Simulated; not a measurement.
# Two structures, one formula

Two relaxed structures of C$_{3}$H$_{3}$O (charge -1), singlet (PBE0-D4/def2-TZVPD; forces vanish, vibrations not checked).

A:

```xyz
7
angstrom
C -0.0058 -2.0568 1.4989
C 0.3313 -1.2901 0.5835
O 0.6852 -0.4482 -0.4036
C -0.0993 0.7167 -0.4144
H 0.2519 1.3458 -1.2398
H -0.0032 1.2608 0.5347
H -1.1601 0.4717 -0.5593
```

B:

C1  (0.284, -0.473, 0.043)
C2  (0.317, -1.494, 0.747)
O3  (0.419, -2.533, 1.391)
C4  (-0.157, 0.831, -0.436)
H5  (0.418, 1.192, -1.305)
H6  (-0.068, 1.631, 0.322)
H7  (-1.213, 0.846, -0.760)
(Å)

Computed with an electronic-structure code (basis: def2-TZVPPD); correlated methods freeze the cores. B3LYP uses VWN-RPA correlation.

Q: Which structure is lower at CCSD(T), and by how much? (Judge from chemistry; the value comes from the calculation.)

A: The calculation gives: B, by 53.24 kcal/mol (electronic energy, against the other). By their contacts, A is C₃H₃O ([C][C][O][CH3]), total charge -1 and B is C₃H₃O ([CH3][C][C][O]), total charge -1.

All methods give the same order:

```tsv
method	E(B) − E(A) (kcal/mol)
PBE-D4	-61.06
r2SCAN-D4	-60.29
PBE0-D4	-59.95
B3LYP-D4	-57.97
wB97M-V	-54.62
HF	-51.18
MP2	-57.37
CCSD	-52.60
CCSD(T)	-53.24
```

No T1 diagnostic of these runs exceeds 0.016.

Labels in which every atom is bracketed show which atoms are joined, not bond orders.

For scale, one of the runs: CCSD(T)/def2-TZVPPD, 202 basis functions, launched by `dft run in.yaml --threads 2 --pin off --events-out ev --progress --plain --max-ram 4352MiB`. Hardware: 2 CPU threads of an Arm Neoverse V1, shared host. Wall time 72 s; peak host memory 2.7 GiB.
